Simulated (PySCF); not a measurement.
C5HN.
Geometry (PBE0-D3(BJ)/def2-TZVP, Å), atoms numbered from 1 in this order:
```
atom  x, y, z in Å
C1    -2.5006    0.4988    0.1909
C2    -1.3195    0.2594    0.1574
C3     0.0087   -0.0061    0.1209
C4     1.1961   -0.2428    0.0884
C5     2.5304   -0.5093    0.0520
N6     3.6639   -0.7360    0.0208
H7    -3.5450    0.7069    0.2193
```

Computed with PySCF at wB97X-D/pcSseg-2, non-relativistic, on one gas-phase PBE0-D3(BJ)/def2-TZVP geometry that isn't relaxed in the solvent. The solvent is an IEF-PCM continuum (van der Waals radii × 1.2). The model holds no explicit solvent molecules, cavitation or dispersion.

Gas phase at wB97X-D/pcSseg-2: HOMO -10.03 eV, LUMO -0.78 eV, dipole 4.66 D.

Problem. What does the continuum do to the energy, the frontier levels and the dipole at wB97X-D/pcSseg-2 in chloroform?

Solution. 
```tsv
solvent	ε	E(solvent) − E(gas) (kJ/mol)	polarisation term (kJ/mol)	distortion of the solute (kJ/mol)	HOMO (eV)	LUMO (eV)	dipole (D)
chloroform	4.711	-14.21	-16.81	2.60	-9.92	-0.69	5.90
```

Polarisation term: ½ Σ q·V over the induced surface charges. Distortion: the rise of the solute's own energy as its density leaves the gas-phase optimum.

Problem. Which radius a makes the point-dipole formula ΔE = −[(ε − 1)/(2ε + 1)]·μ²/a³ give the value in chloroform, with the gas-phase dipole?

Solution. μ = 1.833 au and |ΔE| = 0.00541 Eh give a = 3.20 Å; the farthest nucleus lies 3.73 Å from the centroid of the nuclei, so such a sphere wouldn't even hold the nuclei. The formula assumes a rigid point dipole at the centre of a sphere.

Problem. Give the dipole vector in the frame of the coordinates (D, pointing from negative to positive charge), gas and chloroform.

Solution. Gas (-4.57, 0.91, 0.13), solvent (-5.78, 1.16, 0.16). Its length changes by +27 % and its direction by less than 1°.

Note: wB97X-D ran without an empirical dispersion term, which enters the total energy and its gradient alone.

Time and hardware: of two timed runs behind this (wB97X-D/pcSseg-2 NMR shielding; inputs of 7 atoms), the shorter needed 15 s of wall time and the longer 16 s, on one thread of Intel Xeon 6975P-C. The hosts were shared with other jobs.
